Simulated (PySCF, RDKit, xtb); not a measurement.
# [SiPH2]+: from the formula to a structure

Given the formula [SiPH2]+ (charge +1) and nothing else, which arrangement of the atoms is the most stable in the gas at 298.15 K, and what are its properties?

The funnel: GFN2-xTB relaxations, single points with a density functional, relaxations at B3LYP-D4/def2-TZVP, harmonic vibrations (at GFN2-xTB), and a last energy at a higher level. All values are calculated.

1 further run of the same task is left out (set aside as unsound or not needed).

### 1 Possible bonding patterns

All bonding patterns within simple valence rules are listed by program: one Lewis structure each, at most two rings and one unusual centre or charged pair. O–O, O–halogen and N–halogen bonds and N–N–N chains are not drawn. That gives 3 candidates.

```csv
label,SMILES,spin
c090,[Si]=[PH2+],triplet
c721,[Si]=[PH2+],singlet
c743,[SiH]#[PH+],singlet
```

Candidates are built by distance geometry, with a force field where one applies, in up to four conformers (letters a to d). 10 starts with atoms placed at random are added, to find patterns that the rules miss.

### 2 Search with GFN2-xTB

All 14 starts are relaxed the same way. One of them, c820 (atoms placed at random), in full:

Contents of start.xyz:

```xyz
4
c820
P      0.773150    -1.230170     0.601470
Si    -1.079840    -0.156680     0.419350
H      0.176140     0.708780     1.476850
H      0.479520    -0.911890    -0.797090
```

Started as:

```sh
$ xtb start.xyz --gfn 2 --opt --chrg 1
```

Log, shortened:

```text
* xtb version 6.7.1
[...]
          :  # basis functions                  22          :
[...]
          :  # electrons                        10          :
[...]
          :  Hamiltonian                  GFN2-xTB          :
[...]
          :  net charge                          1          :
          :  unpaired electrons                  0          :
[...]
   *** convergence criteria satisfied after 14 iterations ***
[...]
   *** GEOMETRY OPTIMIZATION CONVERGED AFTER 14 ITERATIONS ***
[...]
   *** convergence criteria satisfied after 3 iterations ***
[...]
         ::                     SUMMARY                     ::
         :::::::::::::::::::::::::::::::::::::::::::::::::::::
         :: total energy              -4.780358395523 Eh    ::
         :: gradient norm              0.000253926282 Eh/a0 ::
         :: HOMO-LUMO gap              1.846856619402 eV    ::
         ::.................................................::
         :: SCC energy                -4.804869807613 Eh    ::
         :: -> isotropic ES            0.107269975326 Eh    ::
         :: -> anisotropic ES         -0.013404772323 Eh    ::
         :: -> anisotropic XC         -0.019644362512 Eh    ::
         :: -> dispersion             -0.001714027449 Eh    ::
         :: repulsion energy           0.024511412091 Eh    ::
         :: add. restraining           0.000000000000 Eh    ::
         :: total charge               1.000000000000 e     ::
         :::::::::::::::::::::::::::::::::::::::::::::::::::::
[...]
         5        2.0000           -0.5853079             -15.9270 (HOMO)
         6                         -0.5174372             -14.0802 (LUMO)
[...]
     #   Z          covCN         q      C6AA      α(0)
     1  15          2.882     0.268   148.972    21.932
     2  14          0.930     0.588   212.438    31.671
     3   1          0.976     0.072     2.057     2.241
     4   1          0.976     0.072     2.055     2.240
[...]
     #   Z sym  total        # sym  WBO       # sym  WBO       # sym  WBO
 ---------------------------------------------------------------------------
     1  15      3.403 --     2      1.620     4      0.892     3      0.891
     2  14      1.817 --     1      1.620
     3   1      0.995 --     1      0.891
     4   1      0.995 --     1      0.892
 ---------------------------------------------------------------------------
[...]
molecular dipole:
                 x           y           z       tot (Debye)
 q only:       -1.434      -0.965       0.894
   full:       -1.510      -0.763       0.770       4.724
molecular quadrupole (traceless):
[...]
          | TOTAL ENERGY               -4.780358395523 Eh   |
          | GRADIENT NORM               0.000253926282 Eh/α |
          | HOMO-LUMO GAP               1.846856619402 eV   |
           -------------------------------------------------
[...]
```

### 3 The minima found

14 of the 14 relaxations converged; the search merged 11 into others by its test of bonds and energy. 3 distinct structures remain:

```csv
label,start,SMILES after,spin,energy (kcal/mol)
c444,random and drawn,[SiH]#[PH+],singlet,0.0
c721a,drawn and random,[Si][PH2] ‡,singlet,7.6
c090a,drawn,[Si][PH2] ‡,triplet,46.6
```

‡ marks the bonded skeleton alone, with all bonds drawn single: no Lewis structure was assigned that passes a check against the bond lengths.

GFN2-xTB has no spin polarisation, so it can't rank spin states and is rough for open shells.

### 4 Second filter: single points

A choice of the minima (the low ones first, few conformers of a pattern, up to a cap) and the lowest that fell apart get a single point at r2SCAN-D4/def2-SVP on the tight-binding geometry, and one at HF/STO-3G for comparison. Some singlets are also tried as triplets at the same geometry (label ending in t). The first, c444:

Contents of run.py:

```python
from pyscf import gto, dft

mol = gto.M(
    atom='''
P      1.381395     0.330628     0.395422
Si     0.221333    -0.426039    -1.136341
H      1.441532     1.632517    -0.182431
H     -0.598570    -0.994856    -2.201770
''',
    charge=1,
    verbose=3,
    max_memory=3720,
    basis='def2-svp',
    spin=0,
)

calc0 = dft.RKS(mol, xc='r2scan')
calc0 = calc0.density_fit(auxbasis='def2-universal-jkfit')
calc0.grids.level = 3
calc0.disp = 'd4'
calc0.max_cycle = 100
calc0.conv_tol = 1e-09
calc0.kernel()
if not calc0.converged:
    calc0 = calc0.newton().run(calc0.mo_coeff, calc0.mo_occ)

e_final = calc0.e_tot
print('E = %.10f Eh' % e_final)
```

Started as:

```sh
$ OMP_NUM_THREADS=2 python run.py
```

Log:

```text
converged SCF energy = -631.406229543713
E = -631.4062295437 Eh
```

Wall time 2.8 s (2 threads of Arm Neoverse V1, shared host); peak memory 0.23 GiB.

Relative energies in kcal/mol, each column from its lowest structure that stays in one piece:

```csv
label,SMILES,spin,GFN2-xTB,HF/STO-3G,r2SCAN-D4/def2-SVP
c721a,[Si][PH2] ‡,singlet,7.6,0.0,0.0
c444,[SiH]#[PH+],singlet,0.0,43.8,12.1
c090a,[Si][PH2] ‡,triplet,46.6,12.0,26.8
c444t,[SiH]#[PH+],triplet,–,–,46.4
```

‡ marks the bonded skeleton alone, with all bonds drawn single: no Lewis structure was assigned that passes a check against the bond lengths.

### 5 Third filter: density-functional geometries

3 candidates are relaxed at B3LYP-D4/def2-TZVP (chosen among the lowest in one piece, with other spins of them). The first, c721a:

Contents of calc.py:

```python
from pyscf import gto, dft
from pyscf.geomopt.geometric_solver import kernel as optimise

system = gto.M(
    atom='P 0.213140 -0.296748 2.045477; Si -1.291179 1.031586 1.106085; H 0.659888 0.680423 2.962320; H 1.209495 -0.023544 1.082208',
    verbose=3,
    charge=1,
    max_memory=3720,
    basis='def2-tzvp',
)

mf = dft.RKS(system)
mf.xc = 'b3lyp'
mf = mf.density_fit(auxbasis='def2-universal-jkfit')
mf.grids.level = 3
mf.disp = 'd4'
mf.max_cycle = 100
mf.conv_tol = 1e-09
converged, mol_eq = optimise(mf, maxsteps=120, convergence_set='GAU')
print('converged:', converged)
print(mol_eq.tostring())

mf.reset(mol_eq)
system = mol_eq
mf.kernel()
if not mf.converged:
    mf = mf.newton().run(mf.mo_coeff, mf.mo_occ)
e_tot = mf.e_tot
print('E(%s) = %.9f' % ('B3LYP', e_tot))
```

Started as:

```sh
$ OMP_NUM_THREADS=2 python calc.py
```

Log:

```text
#|     Arguments passed to driver run_optimizer():      |#
convergence_set           GAU
maxiter                   120
----------------------------------------------------------
Custom engine selected.
Bonds will be generated from interatomic distances less than 1.20 times sum of covalent radii
12 internal coordinates being used (instead of 12 Cartesians)
Internal coordinate system (atoms numbered from 1):
Distance 1-2
Distance 1-3
Distance 1-4
Angle 2-1-3
Angle 2-1-4
Angle 3-1-4
Translation-X 1-4
Translation-Y 1-4
Translation-Z 1-4
Rotation-A 1-4
Rotation-B 1-4
Rotation-C 1-4
> ===== Optimization Info: ====
> Job type: Energy minimization
> Maximum number of optimization cycles: 120
> Initial / maximum trust radius (Angstrom): 0.100 / 0.300
> Convergence Criteria:
> Will converge when all 5 criteria are reached:
>  |Delta-E| < 1.00e-06
>  RMS-Grad  < 3.00e-04
>  Max-Grad  < 4.50e-04
>  RMS-Disp  < 1.20e-03
>  Max-Disp  < 1.80e-03
> === End Optimization Info ===

Geometry optimization cycle 1
Cartesian coordinates (Angstrom)
 Atom        New coordinates             dX        dY        dZ
   P   0.213140  -0.296748   2.045477   -0.000000  0.000000  0.000000
  Si  -1.291179   1.031586   1.106085    0.000000  0.000000  0.000000
   H   0.659888   0.680423   2.962320    0.000000  0.000000  0.000000
   H   1.209495  -0.023544   1.082208    0.000000  0.000000  0.000000

WARN: Mole.unit (angstrom) is changed to Bohr

converged SCF energy = -631.751279327986
--------------- DFRKS_Scanner gradients ---------------
         x                y                z
0 P     0.0001344188     0.0032572265    -0.0011576316
1 Si    -0.0020016626    -0.0003782075    -0.0004535109
2 H     0.0026168623    -0.0035921663    -0.0049204364
3 H    -0.0007429422     0.0007203201     0.0065372570
----------------------------------------------
cycle 1: E = -631.751279328  dE = -631.751  norm(grad) = 0.0102025
Step    0 : Gradient = 5.101e-03/6.630e-03 (rms/max) Energy = -631.7512793280
Hessian Eigenvalues: 5.00000e-02 5.00000e-02 5.00000e-02 ... 1.82165e-01 2.13754e-01 2.13797e-01

Geometry optimization cycle 2
Cartesian coordinates (Angstrom)
 Atom        New coordinates             dX        dY        dZ
   P   0.233141  -0.301304   2.052868    0.020001 -0.004556  0.007391
  Si  -1.263841   1.029850   1.114815    0.027338 -0.001736  0.008730
   H   0.625376   0.697026   2.990214   -0.034512  0.016603  0.027894
   H   1.196385  -0.034159   1.037952   -0.013110 -0.010615 -0.044256
converged SCF energy = -631.751991968389
--------------- DFRKS_Scanner gradients ---------------
         x                y                z
0 P    -0.0001092918     0.0017453298    -0.0006724792
1 Si    -0.0012506070    -0.0001676866    -0.0003088585
2 H     0.0006909411    -0.0007940188     0.0004887769
3 H     0.0006768415    -0.0007776289     0.0004981766
----------------------------------------------
cycle 2: E = -631.751991968  dE = -0.00071264  norm(grad) = 0.00280279
Step    1 : Displace = 3.805e-02/4.737e-02 (rms/max) Trust = 1.000e-01 (=) Grad = 1.401e-03/1.874e-03 (rms/max) E (change) = -631.7519919684 (-7.126e-04) Quality = 1.149
Hessian Eigenvalues: 4.99995e-02 5.00000e-02 5.00000e-02 ... 1.86471e-01 2.13775e-01 2.32402e-01

Geometry optimization cycle 3
Cartesian coordinates (Angstrom)
 Atom        New coordinates             dX        dY        dZ
   P   0.239803  -0.312894   2.059009    0.006662 -0.011590  0.006141
  Si  -1.243040   1.028664   1.121356    0.020801 -0.001186  0.006541
   H   0.610363   0.704493   2.986812   -0.015013  0.007467 -0.003402
   H   1.183513  -0.029181   1.028367   -0.012873  0.004977 -0.009585
converged SCF energy = -631.752132036401
--------------- DFRKS_Scanner gradients ---------------
         x                y                z
0 P     0.0004114305     0.0025320254    -0.0008185604
1 Si    -0.0005964539    -0.0004541641    -0.0000063823
2 H    -0.0000494763    -0.0008484215     0.0009291779
3 H     0.0002424765    -0.0012243460    -0.0000971003
----------------------------------------------
cycle 3: E = -631.752132036  dE = -0.000140068  norm(grad) = 0.00331141
Step    2 : Displace = 1.781e-02/2.194e-02 (rms/max) Trust = 1.414e-01 (+) Grad = 1.656e-03/2.693e-03 (rms/max) E (change) = -631.7521320364 (-1.401e-04) Quality = 1.680
Hessian Eigenvalues: 2.42093e-02 5.00000e-02 5.00000e-02 ... 2.13775e-01 2.21083e-01 2.79182e-01

Geometry optimization cycle 4
Cartesian coordinates (Angstrom)
 Atom        New coordinates             dX        dY        dZ
   P   0.259605  -0.363291   2.083093    0.019802 -0.050397  0.024084
  Si  -1.166297   1.025349   1.144926    0.076743 -0.003316  0.023570
   H   0.561729   0.729409   2.957957   -0.048634  0.024916 -0.028855
   H   1.133731  -0.001720   1.008026   -0.049782  0.027461 -0.020342
converged SCF energy = -631.752518375138
--------------- DFRKS_Scanner gradients ---------------
         x                y                z
0 P     0.0016781729     0.0041331697    -0.0010512430
1 Si     0.0005264427    -0.0007723868     0.0004522595
2 H    -0.0014579603    -0.0012270930     0.0015127933
3 H    -0.0007427985    -0.0021355814    -0.0009019223
----------------------------------------------
cycle 4: E = -631.752518375  dE = -0.000386339  norm(grad) = 0.00582483
Step    3 : Displace = 6.601e-02/8.075e-02 (rms/max) Trust = 2.000e-01 (+) Grad = 2.912e-03/4.583e-03 (rms/max) E (change) = -631.7525183751 (-3.863e-04) Quality = 1.449
Hessian Eigenvalues: 1.09728e-02 5.00000e-02 5.00000e-02 ... 2.13775e-01 2.24262e-01 3.37277e-01

Geometry optimization cycle 5
Cartesian coordinates (Angstrom)
 Atom        New coordinates             dX        dY        dZ
   P   0.284831  -0.430128   2.114739    0.025227 -0.066837  0.031646
  Si  -1.064169   1.020754   1.176171    0.102128 -0.004595  0.031246
   H   0.502022   0.756978   2.904537   -0.059707  0.027570 -0.053420
   H   1.063615   0.040650   0.995954   -0.070116  0.042370 -0.012072
converged SCF energy = -631.752947602
--------------- DFRKS_Scanner gradients ---------------
         x                y                z
0 P     0.0030991848     0.0042915948    -0.0006898020
1 Si     0.0002887145     0.0001357578     0.0000514071
2 H    -0.0020188162    -0.0018189989     0.0013754921
3 H    -0.0013747676    -0.0026147153    -0.0007278056
----------------------------------------------
cycle 5: E = -631.752947602  dE = -0.000429227  norm(grad) = 0.00686555
Step    4 : Displace = 8.883e-02/1.074e-01 (rms/max) Trust = 2.828e-01 (+) Grad = 3.433e-03/5.338e-03 (rms/max) E (change) = -631.7529476020 (-4.292e-04) Quality = 1.531
Hessian Eigenvalues: 6.14754e-03 5.00000e-02 5.00000e-02 ... 2.13775e-01 2.29099e-01 2.83519e-01

Geometry optimization cycle 6
Cartesian coordinates (Angstrom)
 Atom        New coordinates             dX        dY        dZ
   P   0.316796  -0.512174   2.153917    0.031964 -0.082046  0.039179
  Si  -0.924575   1.011122   1.219927    0.139594 -0.009632  0.043756
   H   0.427172   0.785359   2.815992   -0.074851  0.028380 -0.088545
   H   0.964159   0.102274   0.997848   -0.099456  0.061624  0.001894
converged SCF energy = -631.753186062418
--------------- DFRKS_Scanner gradients ---------------
         x                y                z
0 P     0.0034004929     0.0019353094     0.0002789950
1 Si     0.0003414460     0.0014453639    -0.0004013761
2 H    -0.0016942450    -0.0019514231    -0.0006584299
3 H    -0.0020511275    -0.0014312428     0.0007778969
----------------------------------------------
cycle 6: E = -631.753186062  dE = -0.00023846  norm(grad) = 0.0056326
Step    5 : Displace = 1.212e-01/1.471e-01 (rms/max) Trust = 3.000e-01 (+) Grad = 2.816e-03/3.923e-03 (rms/max) E (change) = -631.7531860624 (-2.385e-04) Quality = 0.668
Hessian Eigenvalues: 1.56857e-02 5.00000e-02 5.00000e-02 ... 2.08575e-01 2.13776e-01 2.38136e-01

Geometry optimization cycle 7
Cartesian coordinates (Angstrom)
 Atom        New coordinates             dX        dY        dZ
   P   0.280132  -0.479036   2.131224   -0.036664  0.033138 -0.022693
  Si  -1.002962   1.015331   1.195273   -0.078387  0.004209 -0.024654
   H   0.483265   0.770695   2.850795    0.056093 -0.014664  0.034803
   H   1.024628   0.080560   1.012045    0.060470 -0.021715  0.014198
converged SCF energy = -631.753331511834
--------------- DFRKS_Scanner gradients ---------------
         x                y                z
0 P    -0.0006401970     0.0003766212    -0.0003629482
1 Si    -0.0000210410    -0.0004323882     0.0001684275
2 H     0.0003188910     0.0000507206     0.0001135121
3 H     0.0003344214     0.0000009213     0.0000836376
----------------------------------------------
cycle 7: E = -631.753331512  dE = -0.000145449  norm(grad) = 0.00106545
Step    6 : Displace = 6.818e-02/8.479e-02 (rms/max) Trust = 3.000e-01 (=) Grad = 5.327e-04/8.267e-04 (rms/max) E (change) = -631.7533315118 (-1.454e-04) Quality = 0.541
Hessian Eigenvalues: 1.94772e-02 5.00000e-02 5.00000e-02 ... 2.07112e-01 2.13781e-01 2.37725e-01

Geometry optimization cycle 8
Cartesian coordinates (Angstrom)
 Atom        New coordinates             dX        dY        dZ
   P   0.286896  -0.490066   2.137283    0.006765 -0.011029  0.006059
  Si  -0.981974   1.014063   1.201592    0.020989 -0.001268  0.006319
   H   0.470585   0.775162   2.840157   -0.012679  0.004468 -0.010637
   H   1.009417   0.088267   1.009770   -0.015211  0.007708 -0.002276
converged SCF energy = -631.753357296459
--------------- DFRKS_Scanner gradients ---------------
         x                y                z
0 P    -0.0000753620     0.0000838084    -0.0000826429
1 Si    -0.0001079766    -0.0000318064    -0.0000083318
2 H     0.0001050706    -0.0000378391    -0.0000258166
3 H     0.0000715187    -0.0000178513     0.0001174217
----------------------------------------------
cycle 8: E = -631.753357296  dE = -2.57846e-05  norm(grad) = 0.00025423
Step    7 : Displace = 1.786e-02/2.224e-02 (rms/max) Trust = 3.000e-01 (=) Grad = 1.271e-04/1.398e-04 (rms/max) E (change) = -631.7533572965 (-2.578e-05) Quality = 1.391
Hessian Eigenvalues: 1.30903e-02 4.99976e-02 5.00000e-02 ... 2.04677e-01 2.13766e-01 2.40771e-01

Geometry optimization cycle 9
Cartesian coordinates (Angstrom)
 Atom        New coordinates             dX        dY        dZ
   P   0.290818  -0.496204   2.140775    0.003921 -0.006138  0.003492
  Si  -0.969166   1.013083   1.205379    0.012808 -0.000980  0.003786
   H   0.463080   0.777869   2.834302   -0.007505  0.002706 -0.005855
   H   1.000364   0.092751   1.008051   -0.009053  0.004484 -0.001719
converged SCF energy = -631.753360402409
--------------- DFRKS_Scanner gradients ---------------
         x                y                z
0 P     0.0000949132    -0.0000287557     0.0000186112
1 Si    -0.0000202820     0.0000623386    -0.0000212386
2 H    -0.0000281757    -0.0000268541    -0.0000519745
3 H    -0.0000523677    -0.0000100993     0.0000541059
----------------------------------------------
cycle 9: E = -631.753360402  dE = -3.10595e-06  norm(grad) = 0.000157856
Step    8 : Displace = 1.058e-02/1.349e-02 (rms/max) Trust = 3.000e-01 (=) Grad = 7.893e-05/1.009e-04 (rms/max) E (change) = -631.7533604024 (-3.106e-06) Quality = 0.794
Hessian Eigenvalues: 1.62121e-02 4.99875e-02 5.00000e-02 ... 2.03708e-01 2.13760e-01 2.39718e-01

Geometry optimization cycle 10
Cartesian coordinates (Angstrom)
 Atom        New coordinates             dX        dY        dZ
   P   0.290076  -0.494880   2.140117   -0.000742  0.001323 -0.000657
  Si  -0.971530   1.013248   1.204557   -0.002364  0.000165 -0.000822
   H   0.464627   0.777407   2.835769    0.001547 -0.000462  0.001467
   H   1.002151   0.091858   1.008133    0.001786 -0.000893  0.000082
converged SCF energy = -631.753360617162
--------------- DFRKS_Scanner gradients ---------------
         x                y                z
0 P     0.0000243545    -0.0000047858    -0.0000067903
1 Si    -0.0000167439     0.0000165147    -0.0000044199
2 H    -0.0000057868    -0.0000036250    -0.0000081623
3 H    -0.0000078981    -0.0000115300     0.0000190883
----------------------------------------------
cycle 10: E = -631.753360617  dE = -2.14753e-07  norm(grad) = 4.36775e-05
Step    9 : Displace = 2.107e-03/2.596e-03 (rms/max) Trust = 3.000e-01 (=) Grad = 2.184e-05/2.573e-05 (rms/max) E (change) = -631.7533606172 (-2.148e-07) Quality = 0.976
Hessian Eigenvalues: 1.80948e-02 4.98944e-02 5.00000e-02 ... 2.03202e-01 2.12737e-01 2.28539e-01

Geometry optimization cycle 11
Cartesian coordinates (Angstrom)
 Atom        New coordinates             dX        dY        dZ
   P   0.290115  -0.494904   2.140187    0.000040 -0.000024  0.000069
  Si  -0.971260   1.013237   1.204533    0.000270 -0.000011 -0.000024
   H   0.464684   0.777458   2.835778    0.000057  0.000051  0.000009
   H   1.002044   0.091987   1.008087   -0.000107  0.000129 -0.000046
converged SCF energy = -631.753360624137
--------------- DFRKS_Scanner gradients ---------------
         x                y                z
0 P     0.0000058810    -0.0000052221    -0.0000081821
1 Si    -0.0000063079     0.0000035437     0.0000017561
2 H    -0.0000034099     0.0000038439    -0.0000022052
3 H    -0.0000022195    -0.0000055761     0.0000083245
----------------------------------------------
cycle 11: E = -631.753360624  dE = -6.97514e-09  norm(grad) = 1.79113e-05
Step   10 : Displace = 1.525e-04/2.068e-04 (rms/max) Trust = 3.000e-01 (=) Grad = 8.956e-06/1.135e-05 (rms/max) E (change) = -631.7533606241 (-6.975e-09) Quality = 1.212
Hessian Eigenvalues: 1.80948e-02 4.98944e-02 5.00000e-02 ... 2.03202e-01 2.12737e-01 2.28539e-01
Converged! =D

converged: True
P           0.29011506       -0.49490384        2.14018683
Si         -0.97125984        1.01323725        1.20453275
H           0.46468411        0.77745796        2.83577813
H           1.00204373        0.09198724        1.00808737
converged SCF energy = -631.75336062414
E(B3LYP) = -631.753360624
```

Wall time 30 s (2 threads of Arm Neoverse V1, shared host); peak memory 0.73 GiB.

Energy change by step (eV): 0.0000, -0.0194, -0.0232, -0.0337, -0.0454, -0.0519, -0.0558, -0.0565, -0.0566, -0.0566, -0.0566.

After the run. Bond lengths: P1–Si2 2.177 Å, P1–H3 1.461 Å, P1–H4 1.460 Å. Angles: Si2–P1–H3 70.8°, Si2–P1–H4 70.8°, H3–P1–H4 87.8°.

### 6 After refinement

```csv
label,spin,r2SCAN-D4/def2-SVP (kcal/mol),"B3LYP-D4/def2-TZVP, relaxed (kcal/mol)",time,note
c721a,singlet,0.0,0.0,30 s,
c444,singlet,12.1,14.2,35 s,rearranged to [H]1[SiH][P]1 ‡
c090a,triplet,26.8,30.6,51 s,
```

‡ marks the bonded skeleton alone, with all bonds drawn single: no Lewis structure was assigned that passes a check against the bond lengths.

c721a: Bond lengths: P1–Si2 2.177 Å, P1–H3 1.461 Å, P1–H4 1.460 Å. Angles: Si2–P1–H3 70.8°, Si2–P1–H4 70.8°, H3–P1–H4 87.8°.

c444: Bond lengths: P1–Si2 2.004 Å, P1–H3 1.506 Å, Si2–H4 1.481 Å. Angles: P1–Si2–H4 168.9°, Si2–P1–H3 62.4°.

c090a: Bond lengths: P1–Si2 2.355 Å, P1–H3 1.411 Å, P1–H4 1.411 Å. Angles: Si2–P1–H3 127.0°, Si2–P1–H4 127.0°, H3–P1–H4 104.1°.

(Part 1 of 2 ends here.)
